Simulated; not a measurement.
**Nudged elastic band run: H$_{4}$NOSi, charge -1**

Input file:

```yaml
crystal:
  periodic: [false, false, false]
  atoms:
    - { symbol: "N", position_ang: [-0.865311, 0.19362, -0.696797] }
    - { symbol: Si, position_ang: [0.612781, -0.052804, 0.330812] }
    - { symbol: O, position_ang: [0.455893, -0.809619, 1.702279] }
    - { symbol: H, position_ang: [-1.568505, 0.688318, -0.138567] }
    - { symbol: H, position_ang: [-1.290793, -0.72146, -0.876894] }
    - { symbol: H, position_ang: [1.116651, 1.398909, 0.393187] }
    - { symbol: H, position_ang: [1.539294, -0.696975, -0.71403] }
total_charge: -1
basis:
  gaussian: { orbitals: def2-SVP }
hamiltonian:
  xc: b3lyp
neb:
  order_check: false
  images: 7
  f_tol: 0.05
  max_iterations: 60
  final_atoms:
    - { symbol: "N", position_ang: [-1.18299472, -0.30990664, -0.99032674] }
    - { symbol: Si, position_ang: [1.7941127, 0.05508832, 1.49711248] }
    - { symbol: O, position_ang: [0.81261733, -1.07458044, 0.96158106] }
    - { symbol: H, position_ang: [-0.59390052, 0.39173832, -1.45294656] }
    - { symbol: H, position_ang: [-0.5009637, -0.74924514, -0.33121955] }
    - { symbol: H, position_ang: [1.41337324, 1.41709099, 0.66927864] }
    - { symbol: H, position_ang: [-1.74223435, 0.26980359, -0.35348933] }
  initial_path:
    images:
      - { positions_ang: [[-0.865311, 0.19362, -0.696797], [0.612781, -0.052804, 0.330812], [0.455893, -0.809619, 1.702279], [-1.568505, 0.688318, -0.138567], [-1.290793, -0.72146, -0.876894], [1.116651, 1.398909, 0.393187], [1.539294, -0.696975, -0.71403]] }
      - { positions_ang: [[-0.80937935, 0.09286891, -0.68794188], [0.6497534, -0.04469637, 0.35495062], [0.54075601, -0.86079858, 1.67567101], [-1.38468558, 0.66955273, -0.40858551], [-1.3385075, -0.64500945, -0.69225022], [1.02441185, 1.41216029, 0.50132007], [1.31766117, -0.62408853, -0.74317409]] }
      - { positions_ang: [[-0.7534477, -0.00788218, -0.67908677], [0.68672579, -0.03658874, 0.37908924], [0.62561903, -0.91197816, 1.64906302], [-1.20086616, 0.65078746, -0.67860403], [-1.38622201, -0.5685589, -0.50760645], [0.93217271, 1.42541159, 0.60945315], [1.09602835, -0.55120207, -0.77231817]] }
      - { positions_ang: [[-0.69751605, -0.10863328, -0.67023165], [0.72369819, -0.02848111, 0.40322787], [0.71048204, -0.96315773, 1.62245503], [-1.01704674, 0.6320222, -0.94862254], [-1.43393651, -0.49210836, -0.32296267], [0.83993356, 1.43866288, 0.71758622], [0.87439552, -0.4783156, -0.80146226]] }
      - { positions_ang: [[-0.64158441, -0.20938437, -0.66137653], [0.76067059, -0.02037348, 0.42736649], [0.79534506, -1.01433731, 1.59584704], [-0.83322732, 0.61325693, -1.21864105], [-1.48165102, -0.41565781, -0.13831889], [0.74769441, 1.45191417, 0.82571929], [0.65276269, -0.40542913, -0.83060634]] }
      - { positions_ang: [[-0.77693698, -0.23451494, -0.74361409], [1.01903112, -0.00150803, 0.69480299], [0.79966313, -1.02939809, 1.43728055], [-0.77339562, 0.55787728, -1.27721743], [-1.23647919, -0.49905464, -0.18654406], [0.91411412, 1.44320838, 0.78660913], [0.05401343, -0.23662095, -0.71132709]] }
      - { positions_ang: [[-0.91228956, -0.25964551, -0.82585164], [1.27739165, 0.01735742, 0.96223948], [0.8039812, -1.04445888, 1.27871405], [-0.71356392, 0.50249762, -1.33579381], [-0.99130736, -0.58245147, -0.23476922], [1.08053383, 1.43450258, 0.74749897], [-0.54473583, -0.06781277, -0.59204784]] }
      - { positions_ang: [[-1.04764214, -0.28477607, -0.90808919], [1.53575218, 0.03622287, 1.22967598], [0.80829926, -1.05951966, 1.12014755], [-0.65373222, 0.44711797, -1.39437018], [-0.74613553, -0.66584831, -0.28299438], [1.24695354, 1.42579679, 0.70838881], [-1.14348509, 0.10099541, -0.47276858]] }
      - { positions_ang: [[-1.18299472, -0.30990664, -0.99032674], [1.7941127, 0.05508832, 1.49711248], [0.81261733, -1.07458044, 0.96158106], [-0.59390052, 0.39173832, -1.45294656], [-0.5009637, -0.74924514, -0.33121955], [1.41337324, 1.41709099, 0.66927864], [-1.74223435, 0.26980359, -0.35348933]] }
```

Launched with:

```bash
$ dft run input.yaml --threads 1 --pin off --max-ram 2048MiB --backend cpu --events-out ev --progress --plain --runs-dir out
```

Output, in part (warnings, iteration lines):

```
NEB end point (image 0): max|allowed force component| = 9.138e-4 eV/Å (the criterion of neb.relax_end_points is 1.000e-2)
NEB end point (image 8): max|allowed force component| = 1.126e-2 eV/Å (the criterion of neb.relax_end_points is 1.000e-2)
NEB iter   1: max|band force component| = 1.492e2 eV/Å  barrier→ = 47.5773 eV  barrier← = 46.1861 eV  Δτ_max = 0.1960 Å  (216 SCF iters)
NEB iter   2: max|band force component| = 2.643e1 eV/Å  barrier→ = 11.7309 eV  barrier← = 10.3397 eV  Δτ_max = 0.2000 Å  (209 SCF iters)
NEB iter   3: max|band force component| = 1.687e1 eV/Å  barrier→ = 7.0228 eV  barrier← = 5.6317 eV  Δτ_max = 0.2000 Å  (208 SCF iters)
NEB iter   4: max|band force component| = 9.753e0 eV/Å  barrier→ = 4.4673 eV  barrier← = 3.0761 eV  Δτ_max = 0.2000 Å  (210 SCF iters)
NEB iter   5: max|band force component| = 5.087e0 eV/Å  barrier→ = 3.3044 eV  barrier← = 1.9133 eV  Δτ_max = 0.2000 Å  (210 SCF iters)
NEB iter   6: max|band force component| = 3.250e0 eV/Å  barrier→ = 2.9530 eV  barrier← = 1.5619 eV  Δτ_max = 0.1928 Å  (208 SCF iters)
NEB iter   7: max|band force component| = 5.594e0 eV/Å  barrier→ = 4.1013 eV  barrier← = 2.7101 eV  Δτ_max = 0.1000 Å  (201 SCF iters)
NEB iter   8: max|band force component| = 3.729e0 eV/Å  barrier→ = 3.2284 eV  barrier← = 1.8373 eV  Δτ_max = 0.2000 Å  (198 SCF iters)
NEB iter   9: max|band force component| = 2.566e0 eV/Å  barrier→ = 3.3637 eV  barrier← = 1.9726 eV  Δτ_max = 0.1991 Å  (206 SCF iters)
NEB iter  10: max|band force component| = 2.381e0 eV/Å  barrier→ = 3.3458 eV  barrier← = 1.9546 eV  Δτ_max = 0.2000 Å  (199 SCF iters)
NEB iter  11: max|band force component| = 2.450e0 eV/Å  barrier→ = 3.2287 eV  barrier← = 1.8375 eV  Δτ_max = 0.1015 Å  (202 SCF iters)
NEB iter  12: max|band force component| = 1.611e0 eV/Å  barrier→ = 3.0219 eV  barrier← = 1.6308 eV  Δτ_max = 0.2000 Å  (198 SCF iters)
NEB iter  13: max|band force component| = 1.871e0 eV/Å  barrier→ = 2.4371 eV  barrier← = 1.0460 eV  Δτ_max = 0.1022 Å  (201 SCF iters)
NEB iter  14: max|band force component| = 4.152e0 eV/Å  barrier→ = 2.3479 eV  barrier← = 0.9568 eV  Δτ_max = 0.0503 Å  (198 SCF iters)
NEB iter  15: max|band force component| = 1.353e0 eV/Å  barrier→ = 2.1994 eV  barrier← = 0.8083 eV  Δτ_max = 0.1015 Å  (185 SCF iters)
NEB iter  16: max|band force component| = 5.829e-1 eV/Å  barrier→ = 2.0690 eV  barrier← = 0.6779 eV  Δτ_max = 0.2000 Å  (194 SCF iters)
NEB iter  17: max|band force component| = 2.393e0 eV/Å  barrier→ = 1.9812 eV  barrier← = 0.5901 eV  CI = image 2  Δτ_max = 0.2000 Å  (198 SCF iters)
NEB iter  18: max|band force component| = 8.357e-1 eV/Å  barrier→ = 1.8507 eV  barrier← = 0.4595 eV  CI = image 3  Δτ_max = 0.1966 Å  (202 SCF iters)
NEB iter  19: max|band force component| = 2.415e0 eV/Å  barrier→ = 2.1904 eV  barrier← = 0.7993 eV  CI = image 2  Δτ_max = 0.1017 Å  (194 SCF iters)
NEB iter  20: max|band force component| = 2.292e0 eV/Å  barrier→ = 2.2128 eV  barrier← = 0.8217 eV  CI = image 2  Δτ_max = 0.2000 Å  (192 SCF iters)
NEB iter  21: max|band force component| = 2.114e0 eV/Å  barrier→ = 2.1827 eV  barrier← = 0.7916 eV  CI = image 2  Δτ_max = 0.1994 Å  (197 SCF iters)
NEB iter  22: max|band force component| = 2.331e0 eV/Å  barrier→ = 2.1935 eV  barrier← = 0.8024 eV  CI = image 2  Δτ_max = 0.1995 Å  (201 SCF iters)
NEB iter  23: max|band force component| = 2.365e0 eV/Å  barrier→ = 2.2878 eV  barrier← = 0.8967 eV  CI = image 2  Δτ_max = 0.1992 Å  (198 SCF iters)
NEB iter  24: max|band force component| = 2.005e0 eV/Å  barrier→ = 2.4640 eV  barrier← = 1.0729 eV  CI = image 2  Δτ_max = 0.2000 Å  (198 SCF iters)
NEB iter  25: max|band force component| = 2.483e0 eV/Å  barrier→ = 2.4208 eV  barrier← = 1.0297 eV  CI = image 2  Δτ_max = 0.2000 Å  (190 SCF iters)
NEB iter  26: max|band force component| = 2.243e0 eV/Å  barrier→ = 1.7052 eV  barrier← = 0.3141 eV  CI = image 2  Δτ_max = 0.2000 Å  (188 SCF iters)
NEB iter  27: max|band force component| = 2.272e0 eV/Å  barrier→ = 1.6155 eV  barrier← = 0.2244 eV  CI = image 3  Δτ_max = 0.1989 Å  (198 SCF iters)
NEB iter  28: max|band force component| = 1.209e0 eV/Å  barrier→ = 1.7103 eV  barrier← = 0.3191 eV  CI = image 3  Δτ_max = 0.1996 Å  (192 SCF iters)
NEB iter  29: max|band force component| = 5.667e-1 eV/Å  barrier→ = 1.7464 eV  barrier← = 0.3553 eV  CI = image 3  Δτ_max = 0.2000 Å  (190 SCF iters)
NEB iter  30: max|band force component| = 1.131e0 eV/Å  barrier→ = 1.8274 eV  barrier← = 0.4363 eV  CI = image 3  Δτ_max = 0.1015 Å  (194 SCF iters)
NEB iter  31: max|band force component| = 1.173e0 eV/Å  barrier→ = 1.8616 eV  barrier← = 0.4704 eV  CI = image 3  Δτ_max = 0.1955 Å  (187 SCF iters)
NEB iter  32: max|band force component| = 1.425e0 eV/Å  barrier→ = 1.9018 eV  barrier← = 0.5107 eV  CI = image 3  Δτ_max = 0.1964 Å  (191 SCF iters)
NEB iter  33: max|band force component| = 1.337e0 eV/Å  barrier→ = 1.9528 eV  barrier← = 0.5616 eV  CI = image 3  Δτ_max = 0.1957 Å  (183 SCF iters)
NEB iter  34: max|band force component| = 1.173e0 eV/Å  barrier→ = 1.9633 eV  barrier← = 0.5721 eV  CI = image 3  Δτ_max = 0.1999 Å  (187 SCF iters)
NEB iter  35: max|band force component| = 9.736e-1 eV/Å  barrier→ = 1.9453 eV  barrier← = 0.5542 eV  CI = image 3  Δτ_max = 0.1955 Å  (187 SCF iters)
NEB iter  36: max|band force component| = 1.305e0 eV/Å  barrier→ = 1.9589 eV  barrier← = 0.5678 eV  CI = image 3  Δτ_max = 0.2000 Å  (184 SCF iters)
NEB iter  37: max|band force component| = 2.004e0 eV/Å  barrier→ = 2.0835 eV  barrier← = 0.6924 eV  CI = image 3  Δτ_max = 0.2000 Å  (185 SCF iters)
NEB iter  38: max|band force component| = 1.873e0 eV/Å  barrier→ = 2.2484 eV  barrier← = 0.8573 eV  CI = image 3  Δτ_max = 0.2000 Å  (180 SCF iters)
NEB iter  39: max|band force component| = 1.864e0 eV/Å  barrier→ = 2.4235 eV  barrier← = 1.0324 eV  CI = image 3  Δτ_max = 0.1981 Å  (181 SCF iters)
NEB iter  40: max|band force component| = 1.432e0 eV/Å  barrier→ = 2.6383 eV  barrier← = 1.2472 eV  CI = image 3  Δτ_max = 0.1935 Å  (186 SCF iters)
NEB iter  41: max|band force component| = 1.432e0 eV/Å  barrier→ = 2.9117 eV  barrier← = 1.5206 eV  CI = image 3  Δτ_max = 0.2000 Å  (182 SCF iters)
NEB iter  42: max|band force component| = 1.430e0 eV/Å  barrier→ = 3.0334 eV  barrier← = 1.6422 eV  CI = image 3  Δτ_max = 0.1967 Å  (177 SCF iters)
NEB iter  43: max|band force component| = 1.053e0 eV/Å  barrier→ = 3.3161 eV  barrier← = 1.9250 eV  CI = image 3  Δτ_max = 0.1979 Å  (188 SCF iters)
NEB iter  44: max|band force component| = 1.077e0 eV/Å  barrier→ = 3.2911 eV  barrier← = 1.9000 eV  CI = image 3  Δτ_max = 0.1968 Å  (188 SCF iters)
NEB iter  45: max|band force component| = 9.842e-1 eV/Å  barrier→ = 3.2656 eV  barrier← = 1.8745 eV  CI = image 3  Δτ_max = 0.1964 Å  (180 SCF iters)
NEB iter  46: max|band force component| = 8.249e-1 eV/Å  barrier→ = 3.2531 eV  barrier← = 1.8620 eV  CI = image 3  Δτ_max = 0.1082 Å  (183 SCF iters)
NEB iter  47: max|band force component| = 5.165e-1 eV/Å  barrier→ = 3.2286 eV  barrier← = 1.8375 eV  CI = image 3  Δτ_max = 0.1203 Å  (159 SCF iters)
NEB iter  48: max|band force component| = 7.516e-1 eV/Å  barrier→ = 3.2427 eV  barrier← = 1.8516 eV  CI = image 3  Δτ_max = 0.0600 Å  (160 SCF iters)
NEB iter  49: max|band force component| = 5.126e-1 eV/Å  barrier→ = 3.2001 eV  barrier← = 1.8090 eV  CI = image 3  Δτ_max = 0.1203 Å  (180 SCF iters)
NEB iter  50: max|band force component| = 6.090e-1 eV/Å  barrier→ = 3.1607 eV  barrier← = 1.7695 eV  CI = image 3  Δτ_max = 0.1201 Å  (179 SCF iters)
NEB iter  51: max|band force component| = 7.620e-1 eV/Å  barrier→ = 3.1289 eV  barrier← = 1.7378 eV  CI = image 3  Δτ_max = 0.1205 Å  (182 SCF iters)
NEB iter  52: max|band force component| = 7.725e-1 eV/Å  barrier→ = 3.2064 eV  barrier← = 1.8153 eV  CI = image 3  Δτ_max = 0.0600 Å  (177 SCF iters)
NEB iter  53: max|band force component| = 6.505e-1 eV/Å  barrier→ = 3.2110 eV  barrier← = 1.8198 eV  CI = image 3  Δτ_max = 0.1187 Å  (174 SCF iters)
NEB iter  54: max|band force component| = 1.226e0 eV/Å  barrier→ = 3.1548 eV  barrier← = 1.7636 eV  CI = image 3  Δτ_max = 0.0606 Å  (179 SCF iters)
NEB iter  55: max|band force component| = 8.680e-1 eV/Å  barrier→ = 3.1589 eV  barrier← = 1.7678 eV  CI = image 3  Δτ_max = 0.1185 Å  (173 SCF iters)
NEB iter  56: max|band force component| = 7.357e-1 eV/Å  barrier→ = 3.0946 eV  barrier← = 1.7034 eV  CI = image 3  Δτ_max = 0.2000 Å  (173 SCF iters)
NEB iter  57: max|band force component| = 9.721e-1 eV/Å  barrier→ = 3.2903 eV  barrier← = 1.8991 eV  CI = image 3  Δτ_max = 0.1005 Å  (187 SCF iters)
NEB iter  58: max|band force component| = 3.565e-1 eV/Å  barrier→ = 3.2462 eV  barrier← = 1.8550 eV  CI = image 3  Δτ_max = 0.0753 Å  (173 SCF iters)
NEB iter  59: max|band force component| = 6.004e-1 eV/Å  barrier→ = 3.2481 eV  barrier← = 1.8570 eV  CI = image 3  Δτ_max = 0.0377 Å  (177 SCF iters)
NEB iter  60: max|band force component| = 5.439e-1 eV/Å  barrier→ = 3.2353 eV  barrier← = 1.8442 eV  CI = image 3  Δτ_max = 0.0752 Å  (175 SCF iters)
Error: NEB band did not converge after 60 iterations: max|band force component| = 5.44e-1 eV/Å (threshold 5.0e-2); raise `neb.max_iterations` in a new run, which can start from the last band evaluated (`neb.initial_path`, with `crystal.atoms` and `neb.final_atoms` set to its first and last images), …
```

The run ended unconverged. The band didn't meet its force threshold, so its energies are provisional: the largest band force was still 0.54 eV/Å, and over the last iterations the top moved between 3.24 and 3.25 eV. Neighbouring images lie up to 2.6 Å apart, so the band is torn or far too coarse. The orbitals stay closed-shell, which can raise the energy where a bond breaks towards radicals; this wasn't checked here. Limits of this set-up: an anion without diffuse functions.

Final band (atoms are numbered from 1 in the order of the input):

```tsv
image	path coordinate (Å)	energy (eV)	N1–Si2 (Å)	Si2–H7 (Å)	N1–H7 (Å)
0	0.00	0.00	1.82	1.54	2.56
1	1.60	0.08	1.81	1.54	2.62
2	3.19	0.00	1.82	1.54	2.56
3	4.79	3.24	2.23	1.66	1.31
4	7.38	1.41	3.77	3.53	1.03
5	9.98	1.41	4.35	4.56	1.03
6	12.57	1.39	3.88	3.01	1.05
7	15.17	1.41	4.43	3.42	1.04
8	17.76	1.39	3.90	4.00	1.03
```

The run took 17 min on 1 thread of AMD EPYC (Zen 3), with other jobs on the host, peak memory 0.13 GiB.
